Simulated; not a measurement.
BeCl2, first-principles data

BeCl2:
```yaml
crystal:
  lattice:
    - [-2.51550, 4.70001, 2.56332]
    - [2.51550, -4.70001, 2.56332]
    - [2.51550, 4.70001, -2.56332]
  atoms:
    - { symbol: Be, position: [0.25000, 0.25000, 0.00000] }
    - { symbol: Be, position: [0.75000, 0.75000, 0.00000] }
    - { symbol: Cl, position: [0.61604, 0.28343, 0.89947] }
    - { symbol: Cl, position: [0.38396, 0.71657, 0.10053] }
    - { symbol: Cl, position: [0.88396, 0.78343, 0.66740] }
    - { symbol: Cl, position: [0.11604, 0.21657, 0.33260] }
```

Space group Ibam (No. 72); conventional cell a = 5.0310 Å, b = 9.4000 Å, c = 5.1266 Å, α = 90.00°, β = 90.00°, γ = 90.00°.

Method: plane-wave PAW LDA. Geometry: relaxed at this level of theory. Other levels are named where they apply.

**Cell and energy**

Volume per atom: 20.20 Å³
Density: 2.19 g/cm³
Formation energy from the elements (no fitted shifts): -1408 meV/atom

**Electronic structure**

Band gap: 5.96 eV (indirect)
Valence-band maximum: on the Σ0–Γ line, 16 % of the way from Σ0 (k = 0.271, -0.271, -0.271 in fractions of the reciprocal vectors)
Conduction-band minimum: at Γ
Smallest direct gap on the standard path: 6.15 eV
Electron effective mass: 0.53, 0.58, 0.66 mₑ (principal values)
Hole effective mass: 1.5, 2.6, 6.9 mₑ (principal values)
HSE06 gap on the LDA cell: 7.69 eV

**Mechanics**

Bulk modulus (Birch–Murnaghan fit): 12.3 GPa
Pressure derivative B′: 9.3

**Dielectric response**

Electronic dielectric constant ε∞ (DFPT): 2.77 (xx), 2.80 (yy), 3.10 (zz)
Born charges (a third of the trace): Be +1.60, Cl -0.80 e

**Charges**

- Bader charges = Be +1.66, Cl -0.83 e

Measured values beside these (the calculation is for a static lattice, so differences also hold thermal and zero-point effects unless the basis says static lattice):

| quantity | measured | LDA | basis and source |
|---|---|---|---|
| ΔH_f (eV/atom) | -1.70 | -1.41 | room temperature; 298 K; as given in McBride, Gordon, Reno, NASA TM-4513 (1993) |

The first step of the workflow began from a Materials Project structure, measured or hypothetical; the Crystallography Open Database files this formula in space group No. 72, but the cells were not matched. Whether it is the stable phase at ambient conditions was not checked. Symmetry was held in the LDA relaxation; its stability against distortions is not shown here. A crystal of weakly bound chains computed without a dispersion correction: the cell and the soft elastic constants depend strongly on that. The references are the lowest solids computed at this level, not always the standard phases (solids in place of the gases).

Potentials: the later of the program's two PAW sets.
